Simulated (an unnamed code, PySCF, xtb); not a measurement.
Quantity: homolytic bond dissociation enthalpy at 298 K (no spin–orbit term), in kcal/mol, for 18 gas-phase cases. Each level is set beside frozen-core CCSD(T)/cc-pVTZ (unnamed code) at the same geometry; that level has limits of its own, so these are differences and not errors against nature. The cases were drawn at random from main-group species without core potentials whose T1 diagnostic is under 0.02 (0.04 for open shells) and whose DFT solution showed no instability where it was tested. HF, MP2 and DFT values come from PySCF or the unnamed code, semi-empirical ones (differences of heats of formation) from MOPAC, thermal terms from GFN2-xTB (xtb).

| case | reference level | PBE-D3(BJ)/def2-TZVP |
|---|---|---|
| O–Ga bond of `[OH][Ga]([F])[F]` (H–O–Ga–F torsion 0°), giving `[F][Ga][F]` and `[OH]` | 105.4 | 99.4 |
| Cl–Si bond of `Cl[Si](Cl)(Cl)Cl`, giving `Cl[Si](Cl)Cl` and `[Cl]` | 104.8 | 106.9 |
| C–O bond of `O=CO` (O–C–O–H torsion 0°), giving `[CH]=O` and `[OH]` | 108.2 | 113.9 |
| S–B bond of `SB(Br)Br` (H–S–B–Br torsion 180°), giving `Br[B]Br` and `[SH]` | 101.8 | 105.0 |
| O–Ga bond of `[OH][Ga]([OH])[F]` (H–O–Ga–F torsion 0°, F–Ga–O–H torsion -180°), giving `[OH]` and `[OH][Ga][F]` (H–O–Ga–F torsion 180°) | 106.0 | 100.0 |
| C–C bond of `CCO` (C–C–O–H torsion 59°), giving `[CH2]O` and `[CH3]` | 85.5 | 85.0 |
| N–Al bond of `[NH2][Al]([Br])[Br]`, giving `[Br][Al][Br]` and `[NH2]` | 104.2 | 101.6 |
| Br–Al bond of `[Br][Al]([Br])[Br]`, giving `[Br]` and `[Br][Al][Br]` | 99.4 | 98.0 |
| Si–O bond of `C[Si](C)(C)O` (C–Si–O–H torsion 60°), giving `C[Si](C)C` and `[OH]` | 127.4 | 126.9 |
| S–B bond of `SB(S)S`, giving `S[B]S` (H–S–B–S torsion 0°, S–B–S–H torsion -180°) and `[SH]` | 97.9 | 99.7 |
| C–C bond of `C#CCC`, giving `C#C[CH2]` and `[CH3]` | 78.3 | 75.4 |
| Ga–Br bond of `[OH][Ga]([OH])[Br]` (H–O–Ga–Br torsion 0°, Br–Ga–O–H torsion 180°), giving `[Br]` and `[OH][Ga][OH]` (H–O–Ga–O torsion 180°, O–Ga–O–H torsion 0°) | 93.8 | 90.3 |
| Si–Cl bond of `O[Si](O)(Cl)Cl` (H–O–Si–Cl torsion 59°, Cl–Si–O–H torsion -59°), giving `O[Si](O)Cl` (H–O–Si–Cl torsion 103°, Cl–Si–O–H torsion 43°) and `[Cl]` | 111.8 | 113.2 |
| C–Si bond of `C[Si](C)(C)O` (C–Si–O–H torsion 60°), giving `C[Si](C)O` (C–Si–O–H torsion 177°) and `[CH3]` | 91.0 | 89.0 |
| O–Si bond of `O[Si](Cl)(Cl)Cl`, giving `Cl[Si](Cl)Cl` and `[OH]` | 126.4 | 124.6 |
| S–Al bond of `[SH][Al]([SH])[SH]`, giving `[SH]` and `[SH][Al][SH]` (H–S–Al–S torsion 180°, S–Al–S–H torsion 0°) | 90.5 | 91.0 |
| Si–Br bond of `Cl[Si](Cl)(Cl)Br`, giving `Cl[Si](Cl)Cl` and `[Br]` | 91.9 | 92.5 |
| F–Ga bond of `[F][Ga]([F])[F]`, giving `[F]` and `[F][Ga][F]` | 124.2 | 121.4 |

### Question
How far do PBE and the other levels lie from the reference level over this set, and for which bonds in the table does PBE lie farthest from it and closest to it?

### Answer

```json
[
 {"level": "B3LYP-D3(BJ)/def2-TZVP", "cases": "9", "mean signed difference": "-2.47", "mean absolute difference": "2.47", "largest": "-6.90"},
 {"level": "M06-2X/def2-TZVP", "cases": "7", "mean signed difference": "+2.75", "mean absolute difference": "2.75", "largest": "+4.31"},
 {"level": "PBE-D3(BJ)/def2-TZVP", "cases": "18", "mean signed difference": "-0.82", "mean absolute difference": "2.51", "largest": "-5.99"},
 {"level": "frozen-core MP2/cc-pVTZ", "cases": "18", "mean signed difference": "+6.20", "mean absolute difference": "6.20", "largest": "+14.2"},
 {"level": "B3LYP/3-21G", "cases": "18", "mean signed difference": "-6.02", "mean absolute difference": "9.80", "largest": "-28.8"},
 {"level": "B3LYP/6-311+G**", "cases": "10", "mean signed difference": "-7.49", "mean absolute difference": "7.49", "largest": "-10.6"},
 {"level": "B3LYP/6-31G*", "cases": "18", "mean signed difference": "-6.17", "mean absolute difference": "6.33", "largest": "-12.1"},
 {"level": "B3LYP/LANL2DZ", "cases": "8", "mean signed difference": "-24.6", "mean absolute difference": "24.6", "largest": "-36.0"},
 {"level": "BP86/6-31G*", "cases": "18", "mean signed difference": "-4.05", "mean absolute difference": "4.90", "largest": "-9.68"},
 {"level": "M06-2X/6-31G*", "cases": "18", "mean signed difference": "-0.57", "mean absolute difference": "3.34", "largest": "+7.48"},
 {"level": "PBE/6-31G*", "cases": "18", "mean signed difference": "-2.26", "mean absolute difference": "3.87", "largest": "+9.55"},
 {"level": "SVWN5/6-31G*", "cases": "9", "mean signed difference": "+17.0", "mean absolute difference": "17.0", "largest": "+33.0"},
 {"level": "frozen-core MP2/6-31G*", "cases": "17", "mean signed difference": "-0.35", "mean absolute difference": "2.15", "largest": "+4.48"},
 {"level": "HF/3-21G", "cases": "17", "mean signed difference": "-32.2", "mean absolute difference": "32.2", "largest": "-53.9"},
 {"level": "HF/6-31G*", "cases": "17", "mean signed difference": "-29.3", "mean absolute difference": "29.3", "largest": "-39.6"},
 {"level": "HF/cc-pVTZ", "cases": "18", "mean signed difference": "-28.9", "mean absolute difference": "28.9", "largest": "-39.4"}
]
```
PBE-D3(BJ)/def2-TZVP lies farthest off for O–Ga bond of `[OH][Ga]([OH])[F]` (H–O–Ga–F torsion 0°, F–Ga–O–H torsion -180°), giving `[OH]` and `[OH][Ga][F]` (H–O–Ga–F torsion 180°) (-5.99 kcal/mol); O–Ga bond of `[OH][Ga]([F])[F]` (H–O–Ga–F torsion 0°), giving `[F][Ga][F]` and `[OH]` (-5.94 kcal/mol); C–O bond of `O=CO` (O–C–O–H torsion 0°), giving `[CH]=O` and `[OH]` (+5.71 kcal/mol). It lies closest for C–C bond of `CCO` (C–C–O–H torsion 59°), giving `[CH2]O` and `[CH3]` (-0.43 kcal/mol); S–Al bond of `[SH][Al]([SH])[SH]`, giving `[SH]` and `[SH][Al][SH]` (H–S–Al–S torsion 180°, S–Al–S–H torsion 0°) (+0.51 kcal/mol); Si–Br bond of `Cl[Si](Cl)(Cl)Br`, giving `Cl[Si](Cl)Cl` and `[Br]` (+0.56 kcal/mol).
